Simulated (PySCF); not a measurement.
# C4H5N ((Z)-2-Butenenitrile) at 3 levels

We compute a comparison of 3 runs (B3LYP/6-31G*, wB97M-V/6-31G*, wB97X/6-31G*) of C4H5N ((Z)-2-Butenenitrile). 

The calculation is run with PySCF 2.14.0.

1 further run of the same task is left out (set aside as unsound or not needed).

## (1) The structure to begin with

The species is C4H5N (10 atoms), meant as a singlet with charge 0. As SMILES, `C/C=C\C#N`. The C3–C4 distance was set to 2.112 Å, away from the relaxed value.

Bond lengths: C1–C2 1.491 Å, C2–C3 1.335 Å, C4–N5 1.147 Å, C1–H6 1.090 Å, C1–H7 1.090 Å, C1–H8 1.086 Å, C2–H9 1.081 Å, C3–H10 1.081 Å. Angles: C1–C2–C3 123.9°, C1–C2–H9 117.2°, C3–C2–H9 118.9°, C2–C1–H6 110.5°, C2–C1–H7 110.4°, C2–C1–H8 111.2°, C2–C3–H10 122.1°, H6–C1–H7 106.9°, H6–C1–H8 108.9°, H7–C1–H8 108.8°. A long bond or contact: C3–C4 2.112 Å.

## (2) The energy at B3LYP/6-31G(d) (spherical functions) (run 1)

calc.py

```python
from pyscf import gto, dft

molecule = gto.M(
    atom=[
    ('C', (-0.550489, -1.153169, 0.917222)),
    ('C', (0.807831, -0.584749, 1.152632)),
    ('C', (1.343121, 0.393121, 0.419012)),
    ('C', (0.325330, 1.286140, -1.201710)),
    ('N', (-0.221440, 1.772760, -2.085130)),
    ('H', (-1.305739, -0.369049, 0.966992)),
    ('H', (-0.611589, -1.589579, -0.079998)),
    ('H', (-0.788689, -1.919109, 1.649822)),
    ('H', (1.383091, -1.000349, 1.968432)),
    ('H', (2.332741, 0.782531, 0.614742)),
],
    max_memory=1860,
    basis='6-31g*',
    charge=0,
    spin=0,
    verbose=3,
)

ks = dft.RKS(molecule)
ks.xc = 'b3lyp'
ks.conv_tol = 1e-10
ks.grids.level = 5
ks.kernel()
if not ks.converged:
    ks = ks.newton().run(ks.mo_coeff, ks.mo_occ)

e_tot = ks.e_tot
print('E(%s) = %.9f' % ('B3LYP', e_tot))
```

Started as:

```console
$ OMP_NUM_THREADS=1 python calc.py
```

What it wrote:

```text
converged SCF energy = -210.039384717673
E(B3LYP) = -210.039384718
```

Run time: 28 s. Hardware: 1 thread of Intel Xeon at 2.70GHz, shared host; peak memory 0.4 GiB.

## (3) The energy at wB97M-V/6-31G(d) (spherical functions) (run 2)

calc.py

```python
from pyscf import gto, dft

mol = gto.M(
    atom='''
C       -0.550489      -1.153169       0.917222
C        0.807831      -0.584749       1.152632
C        1.343121       0.393121       0.419012
C        0.325330       1.286140      -1.201710
N       -0.221440       1.772760      -2.085130
H       -1.305739      -0.369049       0.966992
H       -0.611589      -1.589579      -0.079998
H       -0.788689      -1.919109       1.649822
H        1.383091      -1.000349       1.968432
H        2.332741       0.782531       0.614742
''',
    spin=0,
    charge=0,
    basis='6-31g*',
    verbose=3,
    max_memory=1860,
)

mf = dft.RKS(mol)
mf.xc = 'wb97m-v'
mf.conv_tol = 1e-10
mf.nlcgrids.level = 1
mf.grids.level = 5
mf.kernel()
if not mf.converged:
    mf = mf.newton().run(mf.mo_coeff, mf.mo_occ)

etot = mf.e_tot
print('E = %.10f Eh' % etot)
```

Started as:

```console
$ OMP_NUM_THREADS=1 python calc.py
```

What it wrote:

```text
converged SCF energy = -209.944511901778
E = -209.9445119018 Eh
```

It took 2.8 min on 1 thread of Intel Xeon at 2.70GHz, shared host; peak memory 0.45 GiB.

## (4) A single-point energy at wB97X/6-31G(d) (spherical functions) (run 3)

input.py

```python
from pyscf import gto, dft

mol = gto.M(
    atom='''
C       -0.550489      -1.153169       0.917222
C        0.807831      -0.584749       1.152632
C        1.343121       0.393121       0.419012
C        0.325330       1.286140      -1.201710
N       -0.221440       1.772760      -2.085130
H       -1.305739      -0.369049       0.966992
H       -0.611589      -1.589579      -0.079998
H       -0.788689      -1.919109       1.649822
H        1.383091      -1.000349       1.968432
H        2.332741       0.782531       0.614742
''',
    max_memory=1860,
    basis='6-31g*',
    spin=0,
    verbose=4,
)

myscf = dft.RKS(mol)
myscf.xc = 'wb97x'
myscf.conv_tol = 1e-10
myscf.grids.level = 5
myscf.kernel()
if not myscf.converged:
    myscf = myscf.newton().run(myscf.mo_coeff, myscf.mo_occ)

etot = myscf.e_tot
print('E = %.10f Eh' % etot)
```

Started as:

```console
$ OMP_NUM_THREADS=1 python input.py
```

What it wrote:

```text
PySCF version 2.14.0

[... 81 lines left out ...]
converged SCF energy = -209.9724051613
E = -209.9724051613 Eh
```

Wall time 39 s (1 thread of Intel Xeon at 2.70GHz, shared host); peak memory 0.41 GiB.

## (5) The series

| run | level | nlc grid | energy (Eh) | dipole moment (D) | HOMO energy (eV) | LUMO energy (eV) | wall time |
| --- | --- | --- | --- | --- | --- | --- | --- |
| 1 | B3LYP/6-31G* (spherical functions) | – | -210.039385 | 5.33 | -8.04 | -2.15 | 28 s |
| 2 | wB97M-V/6-31G* (spherical functions) | 1 | -209.944512 | 5.48 | -10.61 | 0.33 | 2.8 min |
| 3 | wB97X/6-31G* (spherical functions) | – | -209.972405 | 5.52 | -10.78 | 0.44 | 39 s |

## (6) Results

| quantity | value |
| --- | --- |
| run 3: total energy | -209.97241 Eh |
| run 3: dipole moment | 5.52 D |
| run 3: HOMO energy | -10.78 eV |
| run 3: LUMO energy | 0.44 eV |
| run 3: HOMO–LUMO gap | 11.22 eV |

In words: The dipole moment (its size) runs from 5.33 D (B3LYP/6-31G*) to 5.52 D (wB97X/6-31G*). The HOMO–LUMO gap runs from 5.88 eV (B3LYP/6-31G*) to 11.22 eV (wB97X/6-31G*). Totals of different functionals can't be ranked against each other. All runs together took 3.9 min, the longest 2.8 min.
